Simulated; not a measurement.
## A rate constant, worked out

An elementary step of Si₂H₅Cl, singlet (Si₂H₅Cl ([SiH3][SiH2][Cl]) → SiH₃Cl ([SiH3][Cl]) + SiH₂ (still joined by a long Si–Cl bond); Si–Si, Si–Cl broken or loosened, Si–Cl formed or tightened). The start structure is the reactant molecule, and the electronic barrier above it is 2.255 eV by CCSD(T) at an estimated basis limit (MP2 extrapolated from triple and quadruple zeta, plus CCSD(T) − MP2 in triple zeta). Program: an electronic-structure code. Basis: def2-TZVPP and def2-QZVPP. Cores are frozen in the correlated methods. Extrapolation: Hartree–Fock as exp(−7.88 √X), correlation as X^−2.97. Harmonic wavenumbers at PBE0-D4/def2-TZVP, in cm⁻¹:

Start: 103, 118, 350, 410, 509, 550, 586, 703, 800, 875, 932, 933, 944, 2215, 2225, 2231, 2232, 2241.

Saddle: 211i, 179, 257, 276, 390, 589, 596, 613, 710, 843, 947, 975, 1020, 2106, 2124, 2158, 2234, 2266.

Question: Work out the transition-state-theory rate constant at 600 K from these numbers alone (harmonic vibrations; rotation, path degeneracy and anharmonicity left out), and the Wigner tunnelling factor. Use 1 cm⁻¹ = 1.2398 × 10⁻⁴ eV and k_B = 8.617 × 10⁻⁵ eV/K.

Answer: Zero-point energies, half the sums: start 18957/2 cm⁻¹ = 1.1752 eV; saddle, real modes only, 18283/2 cm⁻¹ = 1.1334 eV.
Barrier with zero-point energy: 2.255 + 1.1334 − 1.1752 = 2.2132 eV.
k_BT = 0.05170 eV, so the barrier is 42.81 k_BT.
Vibrational partition functions from the zero-point level, ln q = −Σ ln(1 − exp(−hν/k_BT)): start 5.751, saddle 4.539.
k = (k_BT/h) exp(ln q‡ − ln q) exp(−E0/k_BT), with log₁₀(k_BT/h in s⁻¹) = 13.10: log₁₀ k = 13.10 + (-1.212 − 42.81)/2.3026 = -6.02, so k ≈ 9.5 × 10^(-7) s⁻¹.
Wigner factor: 1 + (hν‡/k_BT)²/24 = 1 + (0.51)²/24 = 1.01. A change of 1 kcal/mol (0.043 eV) in the barrier would change k by a factor of 2.3 at this temperature.

T1 diagnostic: at most 0.013.

Losses and insertions of silylenes and their heavier kin drive the gas-phase chemistry of silicon and germanium vapour deposition.

Labels in which every atom is bracketed show which atoms are joined, not bond orders.

For scale, one of the runs: CCSD(T)/def2-TZVPP, 196 basis functions, launched by `dft run in.yaml --threads 2 --pin off --events-out ev --progress --plain --max-ram 4352MiB`. Time: 41 s of wall clock on 2 CPU threads of an Arm Neoverse V1; the host was shared. Peak host memory: 2 GiB.
